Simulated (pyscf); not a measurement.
Optimised with ωB97X-D3(BJ)/def2-SVP in PySCF.

Task: What is the homolytic dissociation enthalpy (298 K, ωB97M-D3(BJ)/def2-TZVP) of the C–O bond of H₃C–C(=O)–O–CH₂–CH(CH₃)–CH₃, to H₃C–C(O•)=O + •H₂C–CH(CH₃)–CH₃?

Result: C–O to H₃C–C(O•)=O + •H₂C–CH(CH₃)–CH₃: 89.0 kcal/mol. The 7 functionals that were run give +75.0 (PBE) to +94.3 kcal/mol (M06-2X). The radicals are drawn with the spin at the cut bond; how far it spreads was not checked. H₃C–C(O•)=O lies 11.8 kcal/mol over its isomer •H₂C–C(=O)–OH (electronic energy, ωB97M-D3(BJ)/def2-TZVP). •H₂C–CH(CH₃)–CH₃ lies 6.0 kcal/mol over its isomer H₃C–C•(CH₃)–CH₃ (electronic energy, ωB97M-D3(BJ)/def2-TZVP).
